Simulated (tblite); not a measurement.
# GFN2-xTB run of C3HF3 (3,3,3-trifluoroprop-1-yne)

Aim: a structure relaxation of C3HF3 (3,3,3-trifluoroprop-1-yne). Input form: a Python script.

Program for the calculation: tblite 0.8.0.

20 further runs of the same task are left out: 20 set aside as unsound or not needed.

**1. The system as given**

C3HF3: 7 atoms, total charge 0, spin state singlet. As SMILES, `C#CC(F)(F)F`. The shape is that of a GFN2-xTB optimisation. The run starts from this shape.

Bond lengths: C1–C2 1.196 Å, C2–C3 1.458 Å, C3–F4 1.342 Å, C3–F5 1.341 Å, C3–F6 1.341 Å, C1–H7 1.050 Å. Angles: C1–C2–C3 179.8°, C2–C3–F4 111.9°, C2–C3–F5 111.9°, C2–C3–F6 112.0°, F4–C3–F5 106.9°, F4–C3–F6 106.9°, F5–C3–F6 107.0°, C2–C1–H7 179.6°.

**2. A structure relaxation at GFN2-xTB**

File start.xyz:

```xyz
7
start geometry
C      1.244810    -1.231410     0.058980
C      0.395770    -0.390230     0.017070
C     -0.641150     0.633570    -0.029300
F     -1.834530     0.122800    -0.368440
F     -0.358940     1.591490    -0.924830
F     -0.800010     1.240750     1.155900
H      1.994060    -1.966960     0.090610
```

File xtb_job.py:

```python
import json
import numpy as np
from tblite.interface import Calculator
from tblite.interface import symbols_to_numbers
from scipy.optimize import minimize

symbols = list(map(str, np.loadtxt("start.xyz", skiprows=2, usecols=0, dtype=str, ndmin=1)))
numbers = np.array(symbols_to_numbers(symbols))
positions = np.loadtxt("start.xyz", skiprows=2, usecols=(1, 2, 3), ndmin=2) / 0.529177210903

calc = Calculator("GFN2-xTB", numbers, positions, charge=0, uhf=0)
calc.set("verbosity", 0)
calc.set("accuracy", 0.01)
last, frames, energies, grads = [None], [], [], []

def fun(x):
    calc.update(x.reshape(-1, 3))
    last[0] = calc.singlepoint(last[0])
    return float(last[0].get('energy')), last[0].get('gradient').ravel()

def show(x):
    e, g = fun(x)
    frames.append(x.reshape(-1, 3).tolist())
    energies.append(e)
    grads.append(g.reshape(-1, 3).tolist())
    print(f"{len(energies) - 1:4d} {e:16.9f} {np.abs(g).max():12.3e} {np.linalg.norm(g):12.3e}")

print("step      energy/Eh       max grad     grad norm")
show(positions.ravel())
opt = minimize(fun, positions.ravel(), jac=True, method="BFGS", callback=show, options={"gtol": 3e-05, "maxiter": 500})
print("converged:", opt.success, "-", opt.message)
fun(opt.x)
result = last[0]
final = opt.x.reshape(-1, 3)
print("final geometry (angstrom)")
for s, p in zip(symbols, final * 0.529177210903):
    print(f"{s:<2} {p[0]:12.6f} {p[1]:12.6f} {p[2]:12.6f}")
print(f"Energy: {result.get('energy') * 2625.4996:.8f} kJ/mol")
eps = np.atleast_2d(result.get("orbital-energies")) * 27.211386
occ = np.atleast_2d(result.get("orbital-occupations"))
filled = occ.sum(axis=0) if eps.shape[0] == 1 else occ[0]
homo = np.nonzero(filled > 0.5)[0].max()
print(f"HOMO {eps[0, homo]:.4f} eV")
if homo + 1 < eps.shape[1]:
    print(f"LUMO {eps[0, homo + 1]:.4f} eV, gap {eps[0, homo + 1] - eps[0, homo]:.4f} eV")
mu = result.get("dipole") * 2.541746
print(f"Dipole moment: {np.linalg.norm(mu):.4f} D, components " + " ".join(f"{c:.4f}" for c in mu))
q = result.get("charges")
print("Charges:", " ".join(f"{s}{i + 1}={c:+.4f}" for i, (s, c) in enumerate(zip(symbols, q))))
out = {k: np.asarray(result.get(k)).tolist() for k in ("energy", "gradient", "charges", "dipole", "orbital-energies", "orbital-occupations")}
out.update(symbols=symbols, positions=(positions * 0.529177210903).tolist(), final=final.tolist(), frames=frames, step_energies=energies, grads=grads, success=bool(opt.success))
json.dump(out, open("results.json", "w"))
```

Command:

```
$ python xtb_job.py
```

Output:

```text
step      energy/Eh       max grad     grad norm
   0    -21.051141202    2.999e-04    5.849e-04
   1    -21.051141468    1.995e-04    4.108e-04
   2    -21.051141707    4.321e-04    6.331e-04
   3    -21.051141888    2.516e-04    4.853e-04
   4    -21.051142065    2.144e-04    3.988e-04
   5    -21.051142276    8.055e-05    1.724e-04
   6    -21.051142311    7.538e-05    1.503e-04
   7    -21.051142357    6.075e-05    1.376e-04
   8    -21.051142383    4.049e-05    9.606e-05
   9    -21.051142392    1.902e-05    4.810e-05
converged: True - Optimization terminated successfully.
final geometry (angstrom)
C      1.246122    -1.230216     0.057183
C      0.395368    -0.390562     0.017932
C     -0.641372     0.633170    -0.029471
F     -1.834632     0.122756    -0.368515
F     -0.359064     1.591661    -0.924406
F     -0.799899     1.241106     1.155686
H      1.993487    -1.967907     0.091581
Energy: -55269.76592977 kJ/mol
HOMO -13.4040 eV
LUMO -6.4533 eV, gap 6.9506 eV
Dipole moment: 3.3990 D, components 2.4175 -2.3867 0.1108
Charges: C1=-0.0351 C2=-0.0271 C3=+0.5140 F4=-0.1954 F5=-0.1954 F6=-0.1954 H7=+0.1343
```

It took 1.3 s on 1 thread of Intel Xeon at 2.50GHz (Skylake/Cascade Lake), shared host.

The path in brief:

| step | energy from the first frame kept (eV) | largest force (eV/Å) |
| --- | --- | --- |
| 0 | 0.0000 | 0.0190 |
| 1 | 0.0000 | 0.0135 |
| 2 | 0.0000 | 0.0261 |
| 3 | 0.0000 | 0.0162 |
| 4 | 0.0000 | 0.0136 |
| 5 | 0.0000 | 0.0050 |
| 6 | 0.0000 | 0.0045 |
| 7 | 0.0000 | 0.0038 |
| 8 | 0.0000 | 0.0026 |
| 9 | 0.0000 | 0.0011 |

**3. Results**

At GFN2-xTB:

```
               quantity         value
total energy at the end  -21.05114 Eh
          dipole moment        3.40 D
            HOMO energy     -13.40 eV
            LUMO energy      -6.45 eV
          HOMO–LUMO gap       6.95 eV
```

**Reading.** At the final geometry: Bond lengths: C1–C2 1.196 Å, C2–C3 1.458 Å, C3–F4 1.341 Å, C3–F5 1.341 Å, C3–F6 1.341 Å, C1–H7 1.051 Å. Angles: C1–C2–C3 180.0°, C2–C3–F4 111.9°, C2–C3–F5 112.0°, C2–C3–F6 111.9°, F4–C3–F5 106.9°, F4–C3–F6 106.9°, F5–C3–F6 106.9°, C2–C1–H7 180.0°. The optimisation took 9 steps and changed the energy by -0.000 eV. Mulliken charges run from -0.20 on F4 to +0.51 on C3.
